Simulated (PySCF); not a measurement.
Compound: C₃H₅N₃.
Bonds: C1–C2, C2–C3 (aromatic), C3–N4 (aromatic), N4–N5 (aromatic), N5–N6 (aromatic), C2–N6 (aromatic). Hydrogens: H7, H8, H9 on C1; H10 on C3; H11 on N6.

The same species was optimised twice, with GFN2-xTB and with PBE0-D3(BJ)/def2-SVP (PySCF), and the same property calculations (PySCF, gas phase) were run on both structures.

```
  coordinate  GFN2-xTB  PBE0-D3(BJ)/def2-SVP  change
   N4–N5 (Å)     1.274                 1.288  +0.014
   C3–N4 (Å)     1.347                 1.357  +0.010
   C1–C2 (Å)     1.481                 1.485  +0.004
   C2–N6 (Å)     1.357                 1.355  -0.002
   C2–C3 (Å)     1.379                 1.380  +0.001
   N5–N6 (Å)     1.333                 1.333   0.000
C2–N6–N5 (°)     110.6                 112.3    +1.7
N4–N5–N6 (°)     108.4                 107.2    -1.2
C3–C2–N6 (°)     103.1                 102.3    -0.8
C1–C2–N6 (°)     123.8                 124.5    +0.7
C2–C3–N4 (°)     108.5                 109.0    +0.5
C1–C2–C3 (°)     133.1                 133.3    +0.2
C3–N4–N5 (°)     109.5                 109.3    -0.2
```

Rotational constants: A = 9538, B = 3584, C = 2648 MHz (GFN2-xTB) against A = 9539, B = 3535, C = 2622 MHz (PBE0-D3(BJ)/def2-SVP). Atoms that the bonding makes alike are paired by their places after alignment.

On the GFN2-xTB structure: lowest singlet, TDDFT (eV) 5.75 [wB97X-D/def2-SVPD]; lowest triplet, Tamm–Dancoff (eV) 4.66 [wB97X-D/def2-SVPD]; isotropic polarisability (au) 53.9 [wB97X-D/def2-SVPD]; HOMO (eV) -9.22 [wB97X-D/def2-SVPD]; LUMO (eV) 1.76 [wB97X-D/def2-SVPD]; dipole (D) 5.08 [wB97X-D/def2-SVPD]; HOMO (eV) -7.36 [PBE0/pcSseg-1]; LUMO (eV) 0.06 [PBE0/pcSseg-1]; dipole (D) 5.04 [PBE0/pcSseg-1]; GIAO shielding of C1 (ppm) 176.8 [PBE0/pcSseg-1]; GIAO shielding of C2 (ppm) 49.0 [PBE0/pcSseg-1]; GIAO shielding of C3 (ppm) 51.9 [PBE0/pcSseg-1]; GIAO shielding of N4 (ppm) -122.1 [PBE0/pcSseg-1]; GIAO shielding of N5 (ppm) -132.9 [PBE0/pcSseg-1]; GIAO shielding of N6 (ppm) 12.8 [PBE0/pcSseg-1].

Task: What do these properties become on the PBE0-D3(BJ)/def2-SVP structure?

Result: 
```tsv
property	level	on GFN2-xTB	on PBE0-D3(BJ)/def2-SVP	change
lowest singlet, TDDFT (eV)	wB97X-D/def2-SVPD	5.75	5.80	+0.05
lowest triplet, Tamm–Dancoff (eV)	wB97X-D/def2-SVPD	4.66	4.64	-0.02
isotropic polarisability (au)	wB97X-D/def2-SVPD	53.9	54.6	+0.7
HOMO (eV)	wB97X-D/def2-SVPD	-9.22	-9.25	-0.03
LUMO (eV)	wB97X-D/def2-SVPD	1.76	1.71	-0.05
dipole (D)	wB97X-D/def2-SVPD	5.08	5.12	+0.04
energy, GFN2-xTB geometry as zero (kcal/mol)	wB97X-D/def2-SVPD	0.0	-0.7	-0.7
HOMO (eV)	PBE0/pcSseg-1	-7.36	-7.39	-0.03
LUMO (eV)	PBE0/pcSseg-1	0.06	0.02	-0.04
dipole (D)	PBE0/pcSseg-1	5.04	5.08	+0.04
energy, GFN2-xTB geometry as zero (kcal/mol)	PBE0/pcSseg-1	0.0	-0.6	-0.6
GIAO shielding of C1 (ppm)	PBE0/pcSseg-1	176.8	175.2	-1.6
GIAO shielding of C2 (ppm)	PBE0/pcSseg-1	49.0	50.4	+1.4
GIAO shielding of C3 (ppm)	PBE0/pcSseg-1	51.9	48.8	-3.1
GIAO shielding of N4 (ppm)	PBE0/pcSseg-1	-122.1	-131.3	-9.2
GIAO shielding of N5 (ppm)	PBE0/pcSseg-1	-132.9	-135.2	-2.3
GIAO shielding of N6 (ppm)	PBE0/pcSseg-1	12.8	11.9	-0.9
```

The heavy atoms differ by 0.011 Å rms after alignment. Among bonds between heavy atoms N4–N5 changes most (+0.014 Å). Changes are differences of the printed values. Neither structure is proved a minimum here.

wB97X-D is run here without its empirical dispersion term; that term would change no orbital, density or response property at a fixed geometry.

Wall time of the runs with 11 atoms in the input: PBE0/pcSseg-1 NMR shielding (2 runs), 9.7 to 14 s each; PBE0-D3(BJ)/def2-SVP geometry optimisation, 41 s; TDDFT wB97X-D/def2-SVPD (2 runs), 17 to 74 s each. They ran on one thread of AMD EPYC 9R14 or Arm Neoverse V1. The times give a sense of scale, and aren't a controlled comparison. The hosts were shared with other jobs.
